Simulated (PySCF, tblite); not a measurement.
# C4H8O: protonation, part 2 of 4

tblite 0.8.0 and PySCF 2.14.0. Atoms count from 0.

### Step 9. Single point (C₄H₉O+): PBE0-D3(BJ)/def2-TZVP

Geometry: PBE0-D3(BJ)/def2-SVP.

The job: settings as JSON, then the geometry in Å.

```
{"job": {"kind": "sp", "xc": "PBE0", "basis": "def2-TZVP", "d3": "d3bj", "grid": 2}, "charge": 1, "multiplicity": 1}
C     -1.383427     0.490986     0.826382
C     -0.736170    -0.614883     0.015927
C      0.824795    -0.655766     0.150476
C      1.375806     0.527204    -0.471334
O      1.900250     1.504830     0.125178
H     -2.477791     0.410022     0.758250
H     -1.121982     0.422958     1.894151
H     -1.118389     1.498535     0.465687
H     -1.007397    -0.546414    -1.049677
H     -1.072259    -1.606102     0.355493
H      1.126236    -0.748892     1.206381
H      1.190350    -1.528895    -0.419919
H      1.316990     0.676762    -1.561329
H      1.963709     1.396555     1.096652
```

The program printed:

```text
coarse grid: 11016 points
cycle   1  E = -232.5327829470  dE =  7.666e-01  |g| = 5.709e-01  |ddm| = 2.490e+00
cycle   2  E = -232.4542621856  dE =  7.852e-02  |g| = 8.804e-01  |ddm| = 9.204e-01
cycle   3  E = -232.6009708129  dE = -1.467e-01  |g| = 1.127e-01  |ddm| = 4.646e-01
cycle   4  E = -232.6031103865  dE = -2.140e-03  |g| = 4.928e-02  |ddm| = 9.441e-02
cycle   5  E = -232.6036265407  dE = -5.162e-04  |g| = 9.782e-03  |ddm| = 3.399e-02
cycle   6  E = -232.6036472534  dE = -2.071e-05  |g| = 2.772e-03  |ddm| = 8.175e-03
cycle   7  E = -232.6036489303  dE = -1.677e-06  |g| = 5.930e-04  |ddm| = 1.777e-03
final grid: 104392 points
cycle   8  E = -232.5925113645  dE = -5.663e-05  |g| = 9.166e-03  |ddm| = 4.643e-02
cycle   9  E = -232.5924889548  dE =  2.241e-05  |g| = 1.400e-02  |ddm| = 1.224e-02
cycle  10  E = -232.5925288504  dE = -3.990e-05  |g| = 1.854e-03  |ddm| = 7.593e-03
cycle  11  E = -232.5925294637  dE = -6.133e-07  |g| = 2.607e-04  |ddm| = 1.052e-03
cycle  12  E = -232.5925294786  dE = -1.490e-08  |g| = 9.424e-05  |ddm| = 2.248e-04
cycle  13  E = -232.5925294805  dE = -1.916e-09  |g| = 2.760e-05  |ddm| = 7.144e-05
converged SCF energy = -232.5925294805
```

It took 8.6 s on 1 thread of AMD EPYC 7B13, shared host; peak memory 0.65 GiB.

### Step 10. Single point (C₄H₈O): PBE0-D3(BJ)/def2-TZVP in water

Geometry: PBE0-D3(BJ)/def2-SVP.

The job: settings as JSON, then the geometry in Å.

```
{"job": {"kind": "sp", "xc": "PBE0", "basis": "def2-TZVP", "d3": "d3bj", "grid": 2, "solvent": "water"}, "charge": 0, "multiplicity": 1}
C     -1.315284     0.466982     0.922048
C     -0.644914    -0.617171     0.091024
C      0.877675    -0.612290     0.209686
C      1.506065     0.618114    -0.384758
O      2.358728     1.283550     0.137136
H     -2.409961     0.432216     0.817649
H     -1.076579     0.353049     1.991145
H     -0.985592     1.474317     0.620726
H     -0.924196    -0.501781    -0.971222
H     -1.021993    -1.607601     0.390990
H      1.215484    -0.700684     1.254040
H      1.293799    -1.472287    -0.347043
H      1.116133     0.885163    -1.406017
```

The program printed:

```text
final grid: 99016 points
cycle   1  E = -232.2829048036  dE = -6.939e-04  |g| = 6.033e-02  |ddm| = 2.324e-01
cycle   2  E = -232.2811260881  dE =  1.779e-03  |g| = 1.179e-01  |ddm| = 1.481e-01
cycle   3  E = -232.2835913133  dE = -2.465e-03  |g| = 2.681e-03  |ddm| = 9.338e-02
cycle   4  E = -232.2835929089  dE = -1.596e-06  |g| = 1.481e-03  |ddm| = 4.594e-03
cycle   5  E = -232.2835934415  dE = -5.326e-07  |g| = 3.790e-04  |ddm| = 2.000e-03
cycle   6  E = -232.2835934730  dE = -3.151e-08  |g| = 9.312e-05  |ddm| = 4.597e-04
cycle   7  E = -232.2835934749  dE = -1.836e-09  |g| = 2.438e-05  |ddm| = 7.812e-05
converged SCF energy = -232.2835934749
```

Run time: 7.4 s. Hardware: 1 thread of AMD EPYC 7B13, shared host; peak memory 0.71 GiB.

### Step 11. Single point (C4H9O+): PBE0-D3(BJ)/def2-TZVP in water

Geometry: PBE0-D3(BJ)/def2-SVP.

The job: settings as JSON, then the geometry in Å.

```
{"job": {"kind": "sp", "xc": "PBE0", "basis": "def2-TZVP", "d3": "d3bj", "grid": 2, "solvent": "water"}, "charge": 1, "multiplicity": 1}
C     -1.383427     0.490986     0.826382
C     -0.736170    -0.614883     0.015927
C      0.824795    -0.655766     0.150476
C      1.375806     0.527204    -0.471334
O      1.900250     1.504830     0.125178
H     -2.477791     0.410022     0.758250
H     -1.121982     0.422958     1.894151
H     -1.118389     1.498535     0.465687
H     -1.007397    -0.546414    -1.049677
H     -1.072259    -1.606102     0.355493
H      1.126236    -0.748892     1.206381
H      1.190350    -1.528895    -0.419919
H      1.316990     0.676762    -1.561329
H      1.963709     1.396555     1.096652
```

The program printed:

```text
final grid: 104392 points
cycle   1  E = -232.6943833716  dE = -1.960e-03  |g| = 2.942e-02  |ddm| = 3.258e-01
cycle   2  E = -232.6943437675  dE =  3.960e-05  |g| = 3.602e-02  |ddm| = 4.480e-02
cycle   3  E = -232.6945975419  dE = -2.538e-04  |g| = 8.199e-03  |ddm| = 2.012e-02
cycle   4  E = -232.6946090707  dE = -1.153e-05  |g| = 1.781e-03  |ddm| = 5.190e-03
cycle   5  E = -232.6946097152  dE = -6.446e-07  |g| = 4.665e-04  |ddm| = 1.743e-03
cycle   6  E = -232.6946097691  dE = -5.386e-08  |g| = 1.027e-04  |ddm| = 5.791e-04
cycle   7  E = -232.6946097715  dE = -2.456e-09  |g| = 3.139e-05  |ddm| = 8.346e-05
converged SCF energy = -232.6946097715
```

Wall time 8.8 s (1 thread of AMD EPYC 7B13, shared host); peak memory 0.73 GiB.

### Step 12. Protonation: PBE0-D3(BJ)/def2-TZVP

This step combines the energies above: geometries from PBE0-D3(BJ)/def2-SVP, zero-point and thermal terms from GFN2-xTB.

The job: settings as JSON, then the geometry in Å.

```
{"job": {"kind": "pa", "geom": {"xc": "PBE0", "basis": "def2-SVP", "d3": "d3bj", "grid": 1}, "level": {"xc": "PBE0", "basis": "def2-TZVP", "d3": "d3bj", "solvents": ["water"]}}, "charge": 0, "multiplicity": 1}
C     -1.315284     0.466982     0.922048
C     -0.644914    -0.617171     0.091024
C      0.877675    -0.612290     0.209686
C      1.506065     0.618114    -0.384758
O      2.358728     1.283550     0.137136
H     -2.409961     0.432216     0.817649
H     -1.076579     0.353049     1.991145
H     -0.985592     1.474317     0.620726
H     -0.924196    -0.501781    -0.971222
H     -1.021993    -1.607601     0.390990
H      1.215484    -0.700684     1.254040
H      1.293799    -1.472287    -0.347043
H      1.116133     0.885163    -1.406017
```

Output (the driver's rows laid out field by field):

```text
protonation site by site, PBE0-D3(BJ)/def2-TZVP // PBE0-D3(BJ)/def2-SVP

row 1
  formula                 C4H9O
  charge                  1
  multiplicity            1
  smiles                  CCCC=[OH+]
  kept                    yes
  pieces                  1
  point_group             C1
  atom                    4
  element                 O
  electronic              831.73
  enthalpy                809.07
  free_energy             777.45
  solution                water 1024.85
  share_gas               1.0
  share_solution          water 1.0
```

Energy given off on adding a proton (kJ/mol, gas phase, 298 K for the thermal columns):

| site | product | electronic | enthalpy | free energy |
| --- | --- | --- | --- | --- |
| O4 | CCCC=[OH+] | 831.7 | 809.1 | 777.5 |

Free energies in a continuum (kJ/mol, same sign; the bare proton is left unsolvated, so these are no solution acidities or basicities): water: O4 1024.8.

### Step 13. Single point (C₄H₈O): PBE0-D3(BJ)/aug-pcseg-1

Geometry: PBE0-D3(BJ)/def2-SVP.

The job, as its differences from that of step 12:

```diff
@@ -1,2 +1,2 @@
-{"job": {"kind": "pa", "geom": {"xc": "PBE0", "basis": "def2-SVP", "d3": "d3bj", "grid": 1}, "level": {"xc": "PBE0", "basis": "def2-TZVP", "d3": "d3bj", "solvents": ["water"]}}, "charge": 0, "multiplicity": 1}
+{"job": {"kind": "sp", "xc": "PBE0", "basis": "aug-pcseg-1", "d3": "d3bj", "grid": 2}, "charge": 0, "multiplicity": 1}
 C     -1.315284     0.466982     0.922048
```

The program printed:

```text
coarse grid: 10392 points
cycle   1  E = -232.0033537340  dE =  4.542e-01  |g| = 7.135e-01  |ddm| = 5.501e+00
cycle   2  E = -231.6621848519  dE =  3.412e-01  |g| = 1.498e+00  |ddm| = 2.560e+00
cycle   3  E = -232.1090993612  dE = -4.469e-01  |g| = 1.349e-01  |ddm| = 1.856e+00
cycle   4  E = -232.1131116377  dE = -4.012e-03  |g| = 5.400e-02  |ddm| = 3.074e-01
cycle   5  E = -232.1138026118  dE = -6.910e-04  |g| = 7.630e-03  |ddm| = 1.054e-01
cycle   6  E = -232.1138147525  dE = -1.214e-05  |g| = 2.639e-03  |ddm| = 1.860e-02
cycle   7  E = -232.1138162166  dE = -1.464e-06  |g| = 7.562e-04  |ddm| = 4.825e-03
final grid: 99016 points
cycle   8  E = -232.1546531484  dE = -1.386e-05  |g| = 1.116e-02  |ddm| = 1.052e-01
cycle   9  E = -232.1545878965  dE =  6.525e-05  |g| = 2.134e-02  |ddm| = 4.081e-02
cycle  10  E = -232.1546786183  dE = -9.072e-05  |g| = 2.105e-03  |ddm| = 2.678e-02
cycle  11  E = -232.1546796185  dE = -1.000e-06  |g| = 1.564e-04  |ddm| = 2.765e-03
cycle  12  E = -232.1546796243  dE = -5.818e-09  |g| = 5.353e-05  |ddm| = 6.291e-04
converged SCF energy = -232.1546796243
```

Wall time 6.5 s (1 thread of AMD EPYC 7B13, shared host); peak memory 0.62 GiB.

### Step 14. Single point (C₄H₉O+): PBE0-D3(BJ)/aug-pcseg-1

Geometry: PBE0-D3(BJ)/def2-SVP.

The job: settings as JSON, then the geometry in Å.

```
{"job": {"kind": "sp", "xc": "PBE0", "basis": "aug-pcseg-1", "d3": "d3bj", "grid": 2}, "charge": 1, "multiplicity": 1}
C     -1.383427     0.490986     0.826382
C     -0.736170    -0.614883     0.015927
C      0.824795    -0.655766     0.150476
C      1.375806     0.527204    -0.471334
O      1.900250     1.504830     0.125178
H     -2.477791     0.410022     0.758250
H     -1.121982     0.422958     1.894151
H     -1.118389     1.498535     0.465687
H     -1.007397    -0.546414    -1.049677
H     -1.072259    -1.606102     0.355493
H      1.126236    -0.748892     1.206381
H      1.190350    -1.528895    -0.419919
H      1.316990     0.676762    -1.561329
H      1.963709     1.396555     1.096652
```

The program printed:

```text
coarse grid: 11016 points
cycle   1  E = -232.3647772381  dE =  7.784e-01  |g| = 5.214e-01  |ddm| = 5.413e+00
cycle   2  E = -232.3023697925  dE =  6.241e-02  |g| = 7.866e-01  |ddm| = 2.074e+00
cycle   3  E = -232.4269741401  dE = -1.246e-01  |g| = 1.030e-01  |ddm| = 1.080e+00
cycle   4  E = -232.4288305995  dE = -1.856e-03  |g| = 4.296e-02  |ddm| = 2.046e-01
cycle   5  E = -232.4292370446  dE = -4.064e-04  |g| = 8.379e-03  |ddm| = 7.955e-02
cycle   6  E = -232.4292528738  dE = -1.583e-05  |g| = 2.564e-03  |ddm| = 2.068e-02
cycle   7  E = -232.4292543980  dE = -1.524e-06  |g| = 5.018e-04  |ddm| = 4.350e-03
final grid: 104392 points
cycle   8  E = -232.4688354569  dE = -2.248e-05  |g| = 9.309e-03  |ddm| = 1.118e-01
cycle   9  E = -232.4688085841  dE =  2.687e-05  |g| = 1.481e-02  |ddm| = 3.375e-02
cycle  10  E = -232.4688546667  dE = -4.608e-05  |g| = 1.679e-03  |ddm| = 2.098e-02
cycle  11  E = -232.4688552429  dE = -5.762e-07  |g| = 1.580e-04  |ddm| = 2.054e-03
cycle  12  E = -232.4688552482  dE = -5.306e-09  |g| = 7.220e-05  |ddm| = 6.072e-04
converged SCF energy = -232.4688552482
```

Run time: 7.2 s. Hardware: 1 thread of AMD EPYC 7B13, shared host; peak memory 0.6 GiB.

### Step 15. Protonation: PBE0-D3(BJ)/aug-pcseg-1

This step combines the energies above: geometries from PBE0-D3(BJ)/def2-SVP, zero-point and thermal terms from GFN2-xTB.

The job: settings as JSON, then the geometry in Å.

```
{"job": {"kind": "pa", "geom": {"xc": "PBE0", "basis": "def2-SVP", "d3": "d3bj", "grid": 1}, "level": {"xc": "PBE0", "basis": "aug-pcseg-1", "d3": "d3bj"}}, "charge": 0, "multiplicity": 1}
C     -1.315284     0.466982     0.922048
C     -0.644914    -0.617171     0.091024
C      0.877675    -0.612290     0.209686
C      1.506065     0.618114    -0.384758
O      2.358728     1.283550     0.137136
H     -2.409961     0.432216     0.817649
H     -1.076579     0.353049     1.991145
H     -0.985592     1.474317     0.620726
H     -0.924196    -0.501781    -0.971222
H     -1.021993    -1.607601     0.390990
H      1.215484    -0.700684     1.254040
H      1.293799    -1.472287    -0.347043
H      1.116133     0.885163    -1.406017
```

Output (the driver's rows laid out field by field):

```text
protonation site by site, PBE0-D3(BJ)/aug-pcseg-1 // PBE0-D3(BJ)/def2-SVP

row 1
  formula                 C4H9O
  charge                  1
  multiplicity            1
  smiles                  CCCC=[OH+]
  kept                    yes
  pieces                  1
  point_group             C1
  atom                    4
  element                 O
  electronic              824.87
  enthalpy                802.21
  free_energy             770.59
  share_gas               1.0
```

Wall time 14 s (1 thread of AMD EPYC 7B13, shared host); peak memory 0.6 GiB.

Energy given off on adding a proton (kJ/mol, gas phase, 298 K for the thermal columns):

| site | product | electronic | enthalpy | free energy |
| --- | --- | --- | --- | --- |
| O4 | CCCC=[OH+] | 824.9 | 802.2 | 770.6 |

### Step 16. Single point (C₄H₈O): wB97X-D3(BJ)/def2-TZVP

Geometry: PBE0-D3(BJ)/def2-SVP.

The job, as its differences from that of step 15:

```diff
@@ -1,2 +1,2 @@
-{"job": {"kind": "pa", "geom": {"xc": "PBE0", "basis": "def2-SVP", "d3": "d3bj", "grid": 1}, "level": {"xc": "PBE0", "basis": "aug-pcseg-1", "d3": "d3bj"}}, "charge": 0, "multiplicity": 1}
+{"job": {"kind": "sp", "xc": "wB97X", "basis": "def2-TZVP", "d3": "d3bj", "grid": 2}, "charge": 0, "multiplicity": 1}
 C     -1.315284     0.466982     0.922048
```

The program printed:

```text
coarse grid: 10392 points
cycle   1  E = -232.5255516672  dE =  6.512e-01  |g| = 7.931e-01  |ddm| = 2.454e+00
cycle   2  E = -232.4117988360  dE =  1.138e-01  |g| = 1.189e+00  |ddm| = 1.750e+00
cycle   3  E = -232.6565180137  dE = -2.447e-01  |g| = 4.551e-02  |ddm| = 1.161e+00
cycle   4  E = -232.6570773616  dE = -5.593e-04  |g| = 2.544e-02  |ddm| = 6.773e-02
cycle   5  E = -232.6572460929  dE = -1.687e-04  |g| = 6.712e-03  |ddm| = 3.088e-02
cycle   6  E = -232.6572638775  dE = -1.778e-05  |g| = 1.846e-03  |ddm| = 1.609e-02
cycle   7  E = -232.6572658111  dE = -1.934e-06  |g| = 5.920e-04  |ddm| = 7.975e-03
final grid: 99016 points
cycle   8  E = -232.6470588523  dE = -4.253e-05  |g| = 4.855e-03  |ddm| = 3.322e-02
cycle   9  E = -232.6470569789  dE =  1.873e-06  |g| = 6.008e-03  |ddm| = 6.242e-03
cycle  10  E = -232.6470630288  dE = -6.050e-06  |g| = 4.771e-04  |ddm| = 4.095e-03
cycle  11  E = -232.6470630685  dE = -3.968e-08  |g| = 2.001e-04  |ddm| = 4.865e-04
cycle  12  E = -232.6470630786  dE = -1.010e-08  |g| = 2.114e-05  |ddm| = 2.269e-04
cycle  13  E = -232.6470630789  dE = -2.496e-10  |g| = 7.763e-06  |ddm| = 7.791e-05
converged SCF energy = -232.6470630789
```

Run time: 9.2 s. Hardware: 1 thread of AMD EPYC 7B13, shared host; peak memory 0.67 GiB.

### Step 17. Single point (C₄H₉O+): wB97X-D3(BJ)/def2-TZVP

Geometry: PBE0-D3(BJ)/def2-SVP.

The job: settings as JSON, then the geometry in Å.

```
{"job": {"kind": "sp", "xc": "wB97X", "basis": "def2-TZVP", "d3": "d3bj", "grid": 2}, "charge": 1, "multiplicity": 1}
C     -1.383427     0.490986     0.826382
C     -0.736170    -0.614883     0.015927
C      0.824795    -0.655766     0.150476
C      1.375806     0.527204    -0.471334
O      1.900250     1.504830     0.125178
H     -2.477791     0.410022     0.758250
H     -1.121982     0.422958     1.894151
H     -1.118389     1.498535     0.465687
H     -1.007397    -0.546414    -1.049677
H     -1.072259    -1.606102     0.355493
H      1.126236    -0.748892     1.206381
H      1.190350    -1.528895    -0.419919
H      1.316990     0.676762    -1.561329
H      1.963709     1.396555     1.096652
```

The program printed:

```text
coarse grid: 11016 points
cycle   1  E = -232.8905394141  dE =  1.014e+00  |g| = 5.900e-01  |ddm| = 2.461e+00
cycle   2  E = -232.9101929348  dE = -1.965e-02  |g| = 6.073e-01  |ddm| = 8.000e-01
cycle   3  E = -232.9740690697  dE = -6.388e-02  |g| = 8.714e-02  |ddm| = 2.918e-01
cycle   4  E = -232.9753170089  dE = -1.248e-03  |g| = 3.020e-02  |ddm| = 7.087e-02
cycle   5  E = -232.9755017643  dE = -1.848e-04  |g| = 4.501e-03  |ddm| = 3.639e-02
cycle   6  E = -232.9755079331  dE = -6.169e-06  |g| = 1.601e-03  |ddm| = 9.289e-03
final grid: 104392 points
cycle   7  E = -232.9636026959  dE = -4.853e-05  |g| = 4.565e-03  |ddm| = 3.074e-02
cycle   8  E = -232.9636031181  dE = -4.223e-07  |g| = 4.581e-03  |ddm| = 4.811e-03
cycle   9  E = -232.9636068803  dE = -3.762e-06  |g| = 5.638e-04  |ddm| = 2.265e-03
cycle  10  E = -232.9636069316  dE = -5.137e-08  |g| = 2.346e-04  |ddm| = 4.871e-04
cycle  11  E = -232.9636069458  dE = -1.421e-08  |g| = 3.456e-05  |ddm| = 2.235e-04
cycle  12  E = -232.9636069464  dE = -5.698e-10  |g| = 1.270e-05  |ddm| = 7.439e-05
converged SCF energy = -232.9636069464
```

It took 10 s on 1 thread of AMD EPYC 7B13, shared host; peak memory 0.73 GiB.

### Step 18. Protonation: wB97X-D3(BJ)/def2-TZVP

This step combines the energies above: geometries from PBE0-D3(BJ)/def2-SVP, zero-point and thermal terms from GFN2-xTB.

The job: settings as JSON, then the geometry in Å.

```
{"job": {"kind": "pa", "geom": {"xc": "PBE0", "basis": "def2-SVP", "d3": "d3bj", "grid": 1}, "level": {"xc": "wB97X", "basis": "def2-TZVP", "d3": "d3bj"}}, "charge": 0, "multiplicity": 1}
C     -1.315284     0.466982     0.922048
C     -0.644914    -0.617171     0.091024
C      0.877675    -0.612290     0.209686
C      1.506065     0.618114    -0.384758
O      2.358728     1.283550     0.137136
H     -2.409961     0.432216     0.817649
H     -1.076579     0.353049     1.991145
H     -0.985592     1.474317     0.620726
H     -0.924196    -0.501781    -0.971222
H     -1.021993    -1.607601     0.390990
H      1.215484    -0.700684     1.254040
H      1.293799    -1.472287    -0.347043
H      1.116133     0.885163    -1.406017
```

Output (the driver's rows laid out field by field):

```text
protonation site by site, wB97X-D3(BJ)/def2-TZVP // PBE0-D3(BJ)/def2-SVP

row 1
  formula                 C4H9O
  charge                  1
  multiplicity            1
  smiles                  CCCC=[OH+]
  kept                    yes
  pieces                  1
  point_group             C1
  atom                    4
  element                 O
  electronic              831.09
  enthalpy                808.43
  free_energy             776.81
  share_gas               1.0
```

Run time: 19 s. Hardware: 1 thread of AMD EPYC 7B13, shared host; peak memory 0.73 GiB.

Energy given off on adding a proton (kJ/mol, gas phase, 298 K for the thermal columns):

| site | product | electronic | enthalpy | free energy |
| --- | --- | --- | --- | --- |
| O4 | CCCC=[OH+] | 831.1 | 808.4 | 776.8 |

### Step 19. Single point (C4H8O): OPBE/def2-TZVP

Geometry: PBE0-D3(BJ)/def2-SVP.

The job, as its differences from that of step 18:

```diff
@@ -1,2 +1,2 @@
-{"job": {"kind": "pa", "geom": {"xc": "PBE0", "basis": "def2-SVP", "d3": "d3bj", "grid": 1}, "level": {"xc": "wB97X", "basis": "def2-TZVP", "d3": "d3bj"}}, "charge": 0, "multiplicity": 1}
+{"job": {"kind": "sp", "xc": "OPBE", "basis": "def2-TZVP", "grid": 2}, "charge": 0, "multiplicity": 1}
 C     -1.315284     0.466982     0.922048
```

The program printed:

```text
coarse grid: 10392 points
cycle   1  E = -232.3073858200  dE =  3.428e-01  |g| = 8.393e-01  |ddm| = 2.536e+00
cycle   2  E = -231.3938689317  dE =  9.135e-01  |g| = 2.190e+00  |ddm| = 1.124e+01
cycle   3  E = -232.4313169841  dE = -1.037e+00  |g| = 3.347e-01  |ddm| = 1.044e+01
cycle   4  E = -232.4557390813  dE = -2.442e-02  |g| = 1.332e-01  |ddm| = 3.568e-01
cycle   5  E = -232.4596337146  dE = -3.895e-03  |g| = 2.633e-02  |ddm| = 1.086e-01
cycle   6  E = -232.4597981850  dE = -1.645e-04  |g| = 7.702e-03  |ddm| = 2.552e-02
cycle   7  E = -232.4598113514  dE = -1.317e-05  |g| = 2.271e-03  |ddm| = 1.082e-02
cycle   8  E = -232.4598124414  dE = -1.090e-06  |g| = 5.858e-04  |ddm| = 1.906e-03
final grid: 99016 points
cycle   9  E = -232.4393521811  dE = -9.303e-05  |g| = 2.460e-02  |ddm| = 9.629e-02
cycle  10  E = -232.4385297146  dE =  8.225e-04  |g| = 6.922e-02  |ddm| = 9.625e-02
cycle  11  E = -232.4394610182  dE = -9.313e-04  |g| = 3.977e-03  |ddm| = 7.573e-02
cycle  12  E = -232.4394644751  dE = -3.457e-06  |g| = 9.705e-04  |ddm| = 3.575e-03
cycle  13  E = -232.4394647217  dE = -2.465e-07  |g| = 1.421e-04  |ddm| = 1.094e-03
cycle  14  E = -232.4394647261  dE = -4.408e-09  |g| = 5.688e-05  |ddm| = 1.583e-04
converged SCF energy = -232.4394647261
```

Wall time 18 s (1 thread of AMD EPYC 7B13, shared host); peak memory 0.5 GiB.

### Step 20. Single point (C₄H₉O+): OPBE/def2-TZVP

Geometry: PBE0-D3(BJ)/def2-SVP.

The job: settings as JSON, then the geometry in Å.

```
{"job": {"kind": "sp", "xc": "OPBE", "basis": "def2-TZVP", "grid": 2}, "charge": 1, "multiplicity": 1}
C     -1.383427     0.490986     0.826382
C     -0.736170    -0.614883     0.015927
C      0.824795    -0.655766     0.150476
C      1.375806     0.527204    -0.471334
O      1.900250     1.504830     0.125178
H     -2.477791     0.410022     0.758250
H     -1.121982     0.422958     1.894151
H     -1.118389     1.498535     0.465687
H     -1.007397    -0.546414    -1.049677
H     -1.072259    -1.606102     0.355493
H      1.126236    -0.748892     1.206381
H      1.190350    -1.528895    -0.419919
H      1.316990     0.676762    -1.561329
H      1.963709     1.396555     1.096652
```

The program printed:

```text
coarse grid: 11016 points
cycle   1  E = -232.6959053950  dE =  6.128e-01  |g| = 6.283e-01  |ddm| = 2.561e+00
cycle   2  E = -232.4490237838  dE =  2.469e-01  |g| = 1.241e+00  |ddm| = 1.153e+00
cycle   3  E = -232.7778656611  dE = -3.288e-01  |g| = 1.633e-01  |ddm| = 7.667e-01
cycle   4  E = -232.7831700220  dE = -5.304e-03  |g| = 7.444e-02  |ddm| = 1.437e-01
cycle   5  E = -232.7842315668  dE = -1.062e-03  |g| = 2.968e-02  |ddm| = 5.805e-02
cycle   6  E = -232.7844280933  dE = -1.965e-04  |g| = 8.342e-03  |ddm| = 2.455e-02
cycle   7  E = -232.7844442328  dE = -1.614e-05  |g| = 1.626e-03  |ddm| = 6.354e-03
cycle   8  E = -232.7844448693  dE = -6.365e-07  |g| = 3.951e-04  |ddm| = 1.466e-03
final grid: 104392 points
cycle   9  E = -232.7619916632  dE = -1.262e-04  |g| = 2.084e-02  |ddm| = 9.047e-02
cycle  10  E = -232.7615670090  dE =  4.247e-04  |g| = 5.063e-02  |ddm| = 3.619e-02
cycle  11  E = -232.7620742816  dE = -5.073e-04  |g| = 2.690e-03  |ddm| = 2.684e-02
cycle  12  E = -232.7620758158  dE = -1.534e-06  |g| = 6.829e-04  |ddm| = 2.059e-03
cycle  13  E = -232.7620759294  dE = -1.136e-07  |g| = 1.685e-04  |ddm| = 5.674e-04
cycle  14  E = -232.7620759359  dE = -6.549e-09  |g| = 6.836e-05  |ddm| = 1.593e-04
converged SCF energy = -232.7620759359
```

Wall time 20 s (1 thread of AMD EPYC 7B13, shared host); peak memory 0.5 GiB.

[end of part 2 of 4]
